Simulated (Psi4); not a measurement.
# SiH2F2 (SiF2H2): M06-2X/6-31G(d) (spherical functions, sweep point 6)

Aim: the vertical ionisation energy of SiH2F2 (SiF2H2) at M06-2X/6-31G* (spherical functions, sweep point 6), from 2 runs. 

The calculation is run with Psi4 1.11.

4 further runs of the same task are left out: 4 set aside as unsound or not needed.

## (1) The structure to begin with

SiH2F2 has 5 atoms, charge 0, and is taken as a singlet. SMILES: `[H][Si]([H])(F)F`. The shape is that of a GFN2-xTB optimisation.

Bond lengths: Si1–F2 1.594 Å, Si1–F3 1.594 Å, Si1–H4 1.442 Å, Si1–H5 1.443 Å. Angles: F2–Si1–F3 103.0°, F2–Si1–H4 107.9°, F2–Si1–H5 107.9°, F3–Si1–H4 107.9°, F3–Si1–H5 108.0°, H4–Si1–H5 120.8°.

## (2) The energy at M06-2X/6-31G(d) (spherical functions, sweep point 6)

File input.dat:

```
memory 1600 mb

molecule {
  Si    -0.091360     0.000560    -0.064290
  F      0.009240    -0.018840     1.526500
  F      1.436020     0.010630    -0.519740
  H     -0.680140     1.257800    -0.455540
  H     -0.673740    -1.250150    -0.486920
  symmetry c1
}

set basis 6-31G*
set puream true
set scf_type pk
set dft_radial_points 99
set dft_spherical_points 590

e_tot, wfn = energy("m06-2x", return_wfn=True)
```

Command:

```console
$ psi4 input.dat output.dat -n 1
```

output.dat:

```text
[...]
  Running in c1 symmetry.
[...]
  Nuclear repulsion =  119.076698466433129
[...]
  Multiplicity = 1
[...]
  Nalpha       = 17
  Nbeta        = 17
[...]
    Number of basis functions: 50
[...]
   @RKS iter   1:  -490.31987550890364   -5.53672e-01   7.83026e-03 ADIIS/DIIS
[...]
   @RKS iter   6:  -490.37019427253955   -7.11885e-08   8.63671e-07 DIIS
[...]
    Orbital Energies [Eh]
    ---------------------
    Doubly Occupied:
       1A    -67.078091     2A    -25.240828     3A    -25.240623
       4A     -5.618641     5A     -3.928593     6A     -3.927129
       7A     -3.924919     8A     -1.334466     9A     -1.313299
      10A     -0.664218    11A     -0.572589    12A     -0.560071
      13A     -0.557535    14A     -0.512876    15A     -0.497000
      16A     -0.487355    17A     -0.417694
[...]
  @RKS Final Energy:  -490.37019427253955
   => Energetics <=
    Nuclear Repulsion Energy =            119.0766984664331289
    One-Electron Energy =                -918.4527395029260788
    Two-Electron Energy =                 329.3363550249501941
    DFT Exchange-Correlation Energy =     -20.3305082609967158
    Empirical Dispersion Energy =           0.0000000000000000
    VV10 Nonlocal Energy =                  0.0000000000000000
    Total Energy =                       -490.3701942725395497
[...]
 Multipole Moments:
 ------------------------------------------------------------------------------------
     Multipole            Electronic (a.u.)      Nuclear  (a.u.)        Total (a.u.)
 ------------------------------------------------------------------------------------
 L = 1.  Multiply by 2.5417464519 to convert [e a0] to [Debye]
 Dipole X            :          1.9826174           -2.6380780           -0.6554606
 Dipole Y            :         -0.0111475            0.0149484            0.0038008
 Dipole Z            :          1.3782861           -1.8370770           -0.4587909
 Magnitude           :                                                    0.8000826
[...]
```

Run time: 4.8 s. Hardware: 1 thread of AMD EPYC 9R45 (Zen 5), shared host; peak memory 1.1 GiB.

## (3) The doublet cation at the same level

File input.dat:

```
memory 1600 MB

molecule {
  1 2
  Si    -0.091360     0.000560    -0.064290
  F      0.009240    -0.018840     1.526500
  F      1.436020     0.010630    -0.519740
  H     -0.680140     1.257800    -0.455540
  H     -0.673740    -1.250150    -0.486920
  symmetry c1
}

set globals {
  basis                6-31G*
  reference            uks
  puream               true
  scf_type             pk
  dft_radial_points    99
  dft_spherical_points 590
  maxiter              150
}

energy('m06-2x')
```

Command:

```console
$ psi4 -i input.dat -o output.dat -n 1
```

output.dat:

```text
[...]
  Running in c1 symmetry.
[...]
  Nuclear repulsion =  119.076698466433129
[...]
  Multiplicity = 2
[...]
  Nalpha       = 17
  Nbeta        = 16
[...]
    Number of basis functions: 50
[...]
   @UKS iter   1:  -489.82715004026971   -6.09468e-02   7.45399e-03 DIIS/ADIIS
[...]
   @UKS iter   9:  -489.88954370872824   -5.21976e-09   3.90067e-07 DIIS
[...]
   @S^2 Observed:                7.621651087E-01
[...]
    Orbital Energies [Eh]
    ---------------------
    Alpha Occupied:
       1A    -67.398349     2A    -25.535731     3A    -25.535558
       4A     -5.938277     5A     -4.248379     6A     -4.246470
       7A     -4.245794     8A     -1.619191     9A     -1.597933
      10A     -0.969919    11A     -0.861503    12A     -0.850891
      13A     -0.848737    14A     -0.801573    15A     -0.789814
      16A     -0.773313    17A     -0.759041
    Alpha Virtual:
      18A     -0.203741    19A     -0.188173    20A     -0.125262
      21A     -0.069075    22A     -0.044817    23A     -0.004924
      24A      0.093038    25A      0.112635    26A      0.313504
[...]
  @UKS Final Energy:  -489.88954370872824
   => Energetics <=
    Nuclear Repulsion Energy =            119.0766984664331289
    One-Electron Energy =                -908.3623803432426485
    Two-Electron Energy =                 319.5282851130675681
    DFT Exchange-Correlation Energy =     -20.1321469449862498
    Empirical Dispersion Energy =           0.0000000000000000
    VV10 Nonlocal Energy =                  0.0000000000000000
    Total Energy =                       -489.8895437087282403
[...]
 Multipole Moments:
 ------------------------------------------------------------------------------------
     Multipole            Electronic (a.u.)      Nuclear  (a.u.)        Total (a.u.)
 ------------------------------------------------------------------------------------
 L = 1.  Multiply by 2.5417464519 to convert [e a0] to [Debye]
 Dipole X            :          0.9356738           -2.6380780           -1.7024042
 Dipole Y            :         -0.0058543            0.0149484            0.0090940
 Dipole Z            :          0.6510990           -1.8370770           -1.1859781
 Magnitude           :                                                    2.0748028
[...]
```

Wall time 9.3 s (1 thread of AMD EPYC 9R45 (Zen 5), shared host); peak memory 1.1 GiB.

## (4) Outcome

At M06-2X/6-31G* (spherical functions, sweep point 6):

| quantity | value |
| --- | --- |
| singlet SiH2F2: total energy | -490.37019 Eh |
| singlet SiH2F2: dipole moment | 2.03 D |
| singlet SiH2F2: HOMO energy | -11.37 eV |
| singlet SiH2F2: LUMO energy | 1.47 eV |
| singlet SiH2F2: HOMO–LUMO gap | 12.83 eV |
| doublet cation: total energy | -489.88954 Eh |
| doublet cation: HOMO energy (highest over α and β) | -20.33 eV |
| doublet cation: LUMO energy (lowest over α and β) | -14.80 eV |
| doublet cation: ⟨S²⟩ | 0.762 |
| vertical ionisation energy (to the doublet cation) | 13.079 eV |

**Reading.** Removing an electron at fixed nuclei costs 13.08 eV (1262 kJ/mol). −ε(HOMO) before ionisation, 11.37 eV, is 1.71 eV below this ionisation energy.
